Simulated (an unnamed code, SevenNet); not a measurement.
**Formation enthalpy of chalcopyrite ZnSiP2 at several levels of theory**

No measured value is used here.

```
level (code)           value (eV/atom)
---------------------  ---------------
SevenNet-0 (SevenNet)           -0.323
PBE (unnamed code)                    -0.337
PBE-D4 (unnamed code)                 -0.333
r²SCAN (unnamed code)                      ?
HSE06 (unnamed code)                  -0.392
```

**Question.** Fill in the missing entries.

**Answer.** 
- r²SCAN (unnamed code), value (eV/atom): -0.404

SevenNet-0, PBE, PBE-D4, r²SCAN, HSE06: static-lattice energies at 0 K, against hcp Zn, diamond Si and black P (thermochemical tables mostly take white P). HSE06: hybrids on metals are sensitive to the k mesh and can open a false gap. Values are at the level's own relaxed cell; HSE06 at the r²SCAN cell. The unnamed code's density-functional and Hartree–Fock values are scalar-relativistic unless marked +SOC, with PAW data made under PBE.

Machine-learned potentials (SevenNet-0) are trained on DFT data, which may include these solids.
